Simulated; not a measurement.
CH4FN, SMILES NCF, the interaction energy of a dimer with the counterpoise correction

Program: an electronic-structure code, Python API.

`dimer_ch4fn.py`:
```python
"""Interaction energy of two CH4FN molecules, with the counterpoise correction."""

import dft as az

FIRST = [
    ("N", (-0.4405, -0.1727, -0.7792)),
    ("C", (0.4467, -0.1284, 0.3049)),
    ("F", (-0.0949, 0.7018, 1.2337)),
    ("H", (-1.3172, -0.3887, -0.4071)),
    ("H", (-0.6129, 0.8366, -1.0887)),
    ("H", (0.5651, -1.1072, 0.7358)),
    ("H", (1.4534, 0.2585, 0.0005)),
]
SECOND = [
    ("N", (-1.3049, -0.4599, -3.7121)),
    ("C", (-2.5329, 0.2157, -3.7047)),
    ("F", (-2.444, 1.2006, -2.7733)),
    ("H", (-0.6161, 0.2248, -3.8135)),
    ("H", (-1.1099, -0.7732, -2.7081)),
    ("H", (-2.7257, 0.6585, -4.6662)),
    ("H", (-3.3807, -0.4691, -3.4437)),
]

def energy(atoms, ghosts=()):
    molecule = az.Crystal.molecule()
    for symbol, xyz in atoms:
        molecule = molecule.atom(symbol, xyz)
    calc = (
        molecule.calculation()
        .basis(gaussian="def2-SVPD")
        .correlation("MP2")
    )
    deck = calc.input()
    if ghosts:
        deck = deck.set(az.key.basis.gaussian.ghost_atoms, [{"symbol": s, "position_ang": list(xyz)} for s, xyz in ghosts])
    return az.Session.from_dict(deck).plan().execute().report["free_energy_ev"]

# ghost atoms carry the functions of the partner
both = energy(FIRST + SECOND)
alone = energy(FIRST) + energy(SECOND)
ghosted = energy(FIRST, SECOND) + energy(SECOND, FIRST)
print(f"dimer {both:.6f} eV")
print(f"interaction, uncorrected   {96.485332 * (both - alone):8.3f} kJ/mol")
print(f"interaction, counterpoise  {96.485332 * (both - ghosted):8.3f} kJ/mol")
print(f"basis-set superposition    {96.485332 * (alone - ghosted):8.3f} kJ/mol")
```

`python dimer_ch4fn.py` gives:
```text
dimer -10583.216953 eV
interaction, uncorrected    -20.270 kJ/mol
interaction, counterpoise    -8.681 kJ/mol
basis-set superposition      11.589 kJ/mol
```

Uncorrected it is -20.270 kJ/mol, with the counterpoise correction -8.681 kJ/mol; the difference, 11.59 kJ/mol, is the superposition error.

Reading the output:
- Total energies depend on the basis set; only differences at equal settings carry meaning.
- The dimer is a generated trial pose of unrelaxed monomers, not a minimum, so the figure is no binding energy, and the basis set is small.
- It ran for 20 s on 1 thread of Arm Neoverse V2 (shared host), peak memory 0.55 GiB.

(Lines on the test bed's own set-up are left out of the output.)
